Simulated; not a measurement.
A nudged elastic band was laid between two geometries of BClFH (4 atoms, charge 0, multiplicity 1).

All numbers below come from RKS PBE0-D4/def2-SVP.

```yaml
movable_images: 5
climbing_image: yes
spring: 5.0 eV/Å²
optimiser: quadratic models (default)
start_path: through a guess of the saddle point
force_threshold: 0.05 eV/Å
iteration_limit: 60
end_points: relaxed
```

Initial state:

```xyz
4
Properties=species:S:1:pos:R:3
B 0.287 0.000 0.125
F 0.321 0.000 1.436
H 1.310 0.000 -0.507
Cl -1.263 0.000 -0.676
```

Final state:

```xyz
4
Properties=species:S:1:pos:R:3
B -0.458 0.000 -0.427
F 1.816 0.000 1.435
H 1.116 0.000 0.809
Cl -1.818 0.000 -1.438
```

Question: Which bonds break or form, and what moves?

Answer: Bonds broken: B1–F2, B1–H3. Bonds formed: F2–H3. BClFH becomes BCl + FH.

Question: Give the energies along the band, and the barrier.

Answer: The run converged. The highest image is number 3 of 0 to 6, 112.0 kcal/mol above the first end and 9.4 kcal/mol above the last; the last end lies 102.6 kcal/mol above the first. Neighbouring images differ by up to 2.6 eV, so the band resolves the path poorly. A vibrational analysis at the climbing image gives one clearly imaginary mode, 1014i cm⁻¹: a first-order saddle point. The orbitals stay closed-shell, which can raise the energy where a bond breaks towards radicals; this wasn't checked here.

```
image  path coordinate (Å)  energy (kcal/mol)  B1–F2 (Å)  B1–H3 (Å)  F2–H3 (Å)
    0                 0.00                0.0       1.31       1.20       2.18
    1                 0.41               18.6       1.34       1.19       1.81
    2                 0.83               78.3       1.55       1.22       1.43
    3                 1.24              112.0       1.88       1.41       1.10
    4                 1.87              103.7       2.54       1.90       0.94
    5                 2.50              103.0       2.81       1.97       0.94
    6                 3.13              102.6       2.94       2.00       0.94
```

Question: What is the geometry of the highest image?

Answer: 
```xyz
4
Properties=species:S:1:pos:R:3
B 0.157 0.000 -0.552
F 0.742 0.000 1.237
H 1.297 0.000 0.283
Cl -1.540 0.000 -0.591
```

Run time: 94 s on 1 thread of Arm Neoverse V1 (shared host), peak memory 0.098 GiB.
